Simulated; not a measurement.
Input file:

```yaml
crystal:
  periodic: [false, false, false]
  atoms:
    - {symbol: Ge, position_ang: [0.000000, 0.000000, 2.061200]}
    - {symbol: Si, position_ang: [0.000000, 0.000000, -0.273700]}
    - {symbol: O, position_ang: [0.000000, 0.000000, -1.787500]}
basis:
  gaussian: {orbitals: STO-3G}
total_charge: 1
magnetization: {spin_polarized: false, initial_magnetization: 1}
correlation: {active_space: {ras: {orbitals: [6, 1, 5], electrons: 13, max_holes: 4, max_particles: 4}, fixed_orbitals: true}}
```

```sh
$ dft run in.yaml --threads 1 --pin off --events-out ev --progress --plain --max-ram 2393MiB
```

Output:

```
340 factors; integrals over basis functions are off by at most 3.0e-5 eV
mean field evaluation 1: about -65590.4990 eV, gradient 4.7e1 eV
mean field evaluation 2: about -65590.5172 eV, gradient 4.7e1 eV
mean field evaluation 4: about -65602.1771 eV, gradient 2.2e1 eV
mean field evaluation 8: about -65604.2550 eV, gradient 2.8e-1 eV
mean field evaluation 16: about -65601.0235 eV, gradient 2.5e-1 eV
mean field evaluation 32: about -65604.2556 eV, gradient 4.9e-6 eV
mean field evaluation 64: about -65602.1218 eV, gradient 4.0e0 eV
mean field evaluation 96: about -65474.9875 eV, gradient 1.7e2 eV
mean field -65604.25560473 eV, -2410.9119253123 hartree, gradient 5.8e-6 eV, S^2 0.750000; 8 other end points of the search recorded, 0 dependent functions left out
reference -65604.25560473 eV, -2410.9119253123 hartree; 27, 26 occupied and 5, 6 virtual orbitals, 340 factors
state -65608.89217286 eV, -2411.0823160482 hartree
Total energy: -65608.89217286 eV, -2411.0823160482 hartree
```

Ran on 1 thread of Arm Neoverse V1, shared host: 5.5 s wall, 0.26 GiB peak host memory.
